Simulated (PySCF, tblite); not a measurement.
# AlH2Cl: changes of charge, part 4 of 4

tblite 0.8.0 and PySCF 2.14.0. Atoms count from 0. The steps go on from the part before.

## 38. Single point (AlH2Cl): HF/ma-def2-TZVP

Geometry: PBE0-D3(BJ)/ma-def2-SVP, that of another charge or spin state.

Job settings and geometry (Å):

```
{"job": {"kind": "sp", "xc": "HF", "basis": "ma-def2-TZVP", "grid": 2}, "charge": 0, "multiplicity": 1}
Al     0.147806    -0.009666    -0.261493
Cl     2.138027    -0.227041    -0.551191
H     -1.092000     1.087734    -0.500976
H     -1.170135    -0.834309     0.357065
```

Standard output:

```text
final grid: 34384 points
cycle   1  E = -702.5871975249  dE = -1.165e-01  |g| = 2.592e-01  |ddm| = 1.495e+00
cycle   2  E = -702.6126569603  dE = -2.546e-02  |g| = 1.013e-01  |ddm| = 3.850e-01
cycle   3  E = -702.6154324872  dE = -2.776e-03  |g| = 2.385e-02  |ddm| = 1.064e-01
cycle   4  E = -702.6157552942  dE = -3.228e-04  |g| = 4.949e-03  |ddm| = 4.447e-02
cycle   5  E = -702.6157726199  dE = -1.733e-05  |g| = 1.043e-03  |ddm| = 1.092e-02
cycle   6  E = -702.6157734076  dE = -7.877e-07  |g| = 2.927e-04  |ddm| = 2.369e-03
cycle   7  E = -702.6157734771  dE = -6.948e-08  |g| = 6.174e-05  |ddm| = 7.227e-04
cycle   8  E = -702.6157734805  dE = -3.433e-09  |g| = 1.740e-05  |ddm| = 1.325e-04
converged SCF energy = -702.6157734805
```

Wall time 0.25 s (1 thread of Arm Neoverse V2, shared host).

## 39. Single point (AlH2Cl+ (doublet), [AlH2][Cl+]): HF/ma-def2-TZVP

Geometry: PBE0-D3(BJ)/ma-def2-SVP.

Job settings and geometry (Å):

```
{"job": {"kind": "sp", "xc": "HF", "basis": "ma-def2-TZVP", "grid": 2}, "charge": 1, "multiplicity": 2}
Al     0.147806    -0.009666    -0.261493
Cl     2.138027    -0.227041    -0.551191
H     -1.092000     1.087734    -0.500976
H     -1.170135    -0.834309     0.357065
```

Standard output:

```text
final grid: 34384 points
cycle   1  E = -702.2816481627  dE = -3.356e-02  |g| = 6.318e-02  |ddm| = 2.727e-01
cycle   2  E = -702.2863782689  dE = -4.730e-03  |g| = 3.203e-02  |ddm| = 9.726e-02
cycle   3  E = -702.2876431454  dE = -1.265e-03  |g| = 1.702e-02  |ddm| = 4.578e-02
cycle   4  E = -702.2882764974  dE = -6.334e-04  |g| = 4.686e-03  |ddm| = 4.932e-02
cycle   5  E = -702.2883309630  dE = -5.447e-05  |g| = 1.997e-03  |ddm| = 1.478e-02
cycle   6  E = -702.2883421645  dE = -1.120e-05  |g| = 5.983e-04  |ddm| = 8.492e-03
cycle   7  E = -702.2883431112  dE = -9.467e-07  |g| = 1.666e-04  |ddm| = 2.415e-03
cycle   8  E = -702.2883431670  dE = -5.579e-08  |g| = 6.570e-05  |ddm| = 4.349e-04
cycle   9  E = -702.2883431763  dE = -9.223e-09  |g| = 2.175e-05  |ddm| = 1.980e-04
converged SCF energy = -702.2883431763
```

It took 0.35 s on 1 thread of Arm Neoverse V2, shared host.

## 40. Single point (AlH₂Cl− (doublet)): HF/ma-def2-TZVP

Geometry: PBE0-D3(BJ)/ma-def2-SVP, that of another charge or spin state.

Job settings and geometry (Å):

```
{"job": {"kind": "sp", "xc": "HF", "basis": "ma-def2-TZVP", "grid": 2}, "charge": -1, "multiplicity": 2}
Al    -0.166984     0.018299    -0.201000
Cl     1.918402    -0.176466    -0.521535
H     -0.843030     1.366667    -0.664816
H     -0.903208    -1.199511     0.479745
```

Standard output:

```text
final grid: 34384 points
cycle   1  E = -702.6464005175  dE = -3.865e-03  |g| = 2.313e-02  |ddm| = 1.165e-01
cycle   2  E = -702.6472166451  dE = -8.161e-04  |g| = 1.315e-02  |ddm| = 8.431e-02
cycle   3  E = -702.6475371075  dE = -3.205e-04  |g| = 7.841e-03  |ddm| = 4.226e-02
cycle   4  E = -702.6481424201  dE = -6.053e-04  |g| = 3.763e-03  |ddm| = 1.346e-01
cycle   5  E = -702.6483165687  dE = -1.741e-04  |g| = 1.356e-03  |ddm| = 9.015e-02
cycle   6  E = -702.6483342477  dE = -1.768e-05  |g| = 4.067e-04  |ddm| = 3.279e-02
cycle   7  E = -702.6483348985  dE = -6.508e-07  |g| = 1.215e-04  |ddm| = 4.450e-03
cycle   8  E = -702.6483349371  dE = -3.857e-08  |g| = 3.314e-05  |ddm| = 6.076e-04
cycle   9  E = -702.6483349398  dE = -2.716e-09  |g| = 8.812e-06  |ddm| = 1.480e-04
converged SCF energy = -702.6483349398
```

Run time: 0.35 s. Hardware: 1 thread of Arm Neoverse V2, shared host.

## 41. Single point (AlH2Cl): HF/ma-def2-TZVP

Geometry: PBE0-D3(BJ)/ma-def2-SVP, that of another charge or spin state.

Job settings and geometry (Å):

```
{"job": {"kind": "sp", "xc": "HF", "basis": "ma-def2-TZVP", "grid": 2}, "charge": 0, "multiplicity": 1}
Al    -0.134118     0.198826     0.196193
Cl     1.940740    -0.229305    -0.616450
H     -0.848905     1.269960    -0.804414
H     -0.931831    -1.220956     0.271471
```

Standard output:

```text
final grid: 34384 points
cycle   1  E = -702.5832845070  dE = -2.912e-01  |g| = 3.018e-01  |ddm| = 1.371e+00
cycle   2  E = -702.6184083279  dE = -3.512e-02  |g| = 1.371e-01  |ddm| = 4.586e-01
cycle   3  E = -702.6230747036  dE = -4.666e-03  |g| = 2.669e-02  |ddm| = 1.330e-01
cycle   4  E = -702.6234945570  dE = -4.199e-04  |g| = 6.706e-03  |ddm| = 4.781e-02
cycle   5  E = -702.6235294458  dE = -3.489e-05  |g| = 1.483e-03  |ddm| = 1.496e-02
cycle   6  E = -702.6235318363  dE = -2.390e-06  |g| = 5.302e-04  |ddm| = 3.462e-03
cycle   7  E = -702.6235321658  dE = -3.295e-07  |g| = 1.311e-04  |ddm| = 1.425e-03
cycle   8  E = -702.6235321842  dE = -1.843e-08  |g| = 3.617e-05  |ddm| = 3.401e-04
cycle   9  E = -702.6235321856  dE = -1.373e-09  |g| = 7.117e-06  |ddm| = 9.390e-05
converged SCF energy = -702.6235321856
```

Run time: 0.26 s. Hardware: 1 thread of Arm Neoverse V2, shared host.

## 42. Single point (AlH2Cl− (doublet), [AlH2-][Cl]): HF/ma-def2-TZVP

Geometry: PBE0-D3(BJ)/ma-def2-SVP.

Job settings and geometry (Å):

```
{"job": {"kind": "sp", "xc": "HF", "basis": "ma-def2-TZVP", "grid": 2}, "charge": -1, "multiplicity": 2}
Al    -0.134118     0.198826     0.196193
Cl     1.940740    -0.229305    -0.616450
H     -0.848905     1.269960    -0.804414
H     -0.931831    -1.220956     0.271471
```

Standard output:

```text
final grid: 34384 points
cycle   1  E = -702.6661991485  dE = -1.623e-02  |g| = 4.330e-02  |ddm| = 2.139e-01
cycle   2  E = -702.6687529407  dE = -2.554e-03  |g| = 2.186e-02  |ddm| = 1.127e-01
cycle   3  E = -702.6695127807  dE = -7.598e-04  |g| = 1.106e-02  |ddm| = 5.154e-02
cycle   4  E = -702.6702565628  dE = -7.438e-04  |g| = 3.561e-03  |ddm| = 1.086e-01
cycle   5  E = -702.6703404877  dE = -8.392e-05  |g| = 1.520e-03  |ddm| = 4.055e-02
cycle   6  E = -702.6703535871  dE = -1.310e-05  |g| = 4.794e-04  |ddm| = 1.860e-02
cycle   7  E = -702.6703547898  dE = -1.203e-06  |g| = 1.400e-04  |ddm| = 6.002e-03
cycle   8  E = -702.6703548792  dE = -8.941e-08  |g| = 5.368e-05  |ddm| = 1.078e-03
cycle   9  E = -702.6703548928  dE = -1.359e-08  |g| = 2.279e-05  |ddm| = 3.760e-04
cycle  10  E = -702.6703548952  dE = -2.419e-09  |g| = 8.354e-06  |ddm| = 1.607e-04
converged SCF energy = -702.6703548952
```

It took 0.36 s on 1 thread of Arm Neoverse V2, shared host.

## 43. Changes of charge: HF/ma-def2-TZVP

This step combines the energies above: geometries from PBE0-D3(BJ)/ma-def2-SVP, zero-point and thermal terms from PBE0-D3(BJ)/ma-def2-SVP.

Job settings and geometry (Å):

```
{"job": {"kind": "rx", "dirs": [1, -1], "geom": {"xc": "PBE0", "basis": "ma-def2-SVP", "d3": "d3bj", "grid": 1}, "hess": 1, "level": {"xc": "HF", "basis": "ma-def2-TZVP"}}, "charge": 0, "multiplicity": 1}
Al    -0.166984     0.018299    -0.201000
Cl     1.918402    -0.176466    -0.521535
H     -0.843030     1.366667    -0.664816
H     -0.903208    -1.199511     0.479745
```

Output (the driver's rows laid out field by field):

```text
ionisation and electron attachment, HF/ma-def2-TZVP // PBE0-D3(BJ)/ma-def2-SVP

row 1
  change                  oxidation
  charge                  1
  multiplicity            2
  vertical_ev             10.9696
  vertical_s2             0.835
  formula                 AlClH2
  smiles                  [AlH2][Cl+]
  kept                    yes
  pieces                  1
  point_group             C2v
  adiabatic_electronic_ev 10.1747
  adiabatic_ev            10.0519
  free_energy_ev          10.0218
  s2                      0.801
  bonds_moved             0 1 2.119 2.023; 0 3 1.577 1.673; 0 2 1.578 1.673
  spin_on                 3 H 0.511; 2 H 0.508
  charge_moved            3 H 0.29; 2 H 0.289; 0 Al 0.226; 1 Cl 0.194
  vertical_back_ev        8.9098
  relaxation_parent_ev    1.2649
  relaxation_ion_ev       0.7949
  reorganisation_ev       2.0598

row 2
  change                  reduction
  charge                  -1
  multiplicity            2
  vertical_ev             -0.3788
  vertical_s2             0.759
  formula                 AlClH2
  smiles                  [AlH2-][Cl]
  kept                    yes
  pieces                  1
  point_group             Cs
  adiabatic_electronic_ev 0.2204
  adiabatic_ev            0.2644
  free_energy_ev          0.308
  s2                      0.753
  bonds_moved             0 1 2.119 2.269; 0 3 1.577 1.63; 0 2 1.578 1.631
  spin_on                 0 Al 0.938
  charge_moved            0 Al -0.742; 1 Cl -0.154
  vertical_back_ev        1.2741
  relaxation_parent_ev    1.0537
  relaxation_ion_ev       0.5992
  reorganisation_ev       1.6529
```

Run time: 2.5 s. Hardware: 1 thread of Arm Neoverse V2, shared host.

Energy taken up on oxidation, or given off on reduction (eV; adiabatic with zero-point energy):

```csv
change,product,vertical,adiabatic,free energy,reorganisation,⟨S²⟩
oxidation (multiplicity 2),[AlH2][Cl+],10.97,10.05,10.02,2.06,0.80
reduction (multiplicity 2),[AlH2-][Cl],-0.38,0.26,0.31,1.65,0.75
```

On oxidation to multiplicity 2 charge changes most on H3 (+0.29 e), H2 (+0.29 e), Al0 (+0.23 e); the spin sits on H3 (0.51), H2 (0.51); the bond Al0–Cl1 goes from 2.119 to 2.023 Å.

On reduction to multiplicity 2 charge changes most on Al0 (-0.74 e), Cl1 (-0.15 e); the spin sits on Al0 (0.94); the bond Al0–Cl1 goes from 2.119 to 2.269 Å.

## 44. What came out

The summary covers parts 1 to 4.

| quantity | value |
| --- | --- |
| strongest single infrared mode (GFN2-xTB) | 812 cm⁻¹, 511 km/mol |
| zero-point energy (GFN2-xTB) | 8.7 kcal/mol |
| point group | C2v |
| rotational constants (main isotopes) | 126.97, 6.69, 6.36 GHz |
| ionisation energy (wB97X-D3(BJ)/ma-def2-TZVP) | vertical 11.36 eV, adiabatic 10.85 eV |
| electron affinity (wB97X-D3(BJ)/ma-def2-TZVP) | vertical 0.06 eV, adiabatic 0.62 eV |
| ionisation energy (CCSD(T)/ma-def2-TZVP) | vertical 11.22 eV, adiabatic 10.68 eV |
| electron affinity (CCSD(T)/ma-def2-TZVP) | vertical 0.03 eV, adiabatic 0.54 eV |
| ionisation energy (MP2/ma-def2-TZVP) | vertical 11.34 eV, adiabatic 10.65 eV |
| electron affinity (MP2/ma-def2-TZVP) | vertical -0.05 eV, adiabatic 0.48 eV (unbound at the start geometry) |
| ionisation energy (HF/ma-def2-TZVP) | vertical 10.97 eV, adiabatic 10.05 eV |
| electron affinity (HF/ma-def2-TZVP) | vertical -0.38 eV, adiabatic 0.26 eV (unbound at the start geometry) |

In words: All 6 modes are real, so the xTB geometry is a minimum. The strongest single mode, at 812 cm⁻¹, moves mainly H3 and H2. Unscaled tight-binding wavenumbers are off by several per cent, some by more. Its intensities can rank the bands wrongly. Over 3 steps the energy fell by 0.159 eV; of the close pairs, Al0–Cl1 changed most, 2.014 to 2.119 Å (PBE0/ma-def2-SVP). At wB97X-D3(BJ)/ma-def2-TZVP, relaxation with the zero-point term after oxidation moves the energy taken up from 11.36 eV (vertical) to 10.85 eV (adiabatic, with zero-point energy). At wB97X-D3(BJ)/ma-def2-TZVP, relaxation with the zero-point term after reduction moves the energy given off from 0.06 eV (vertical) to 0.62 eV (adiabatic, with zero-point energy).
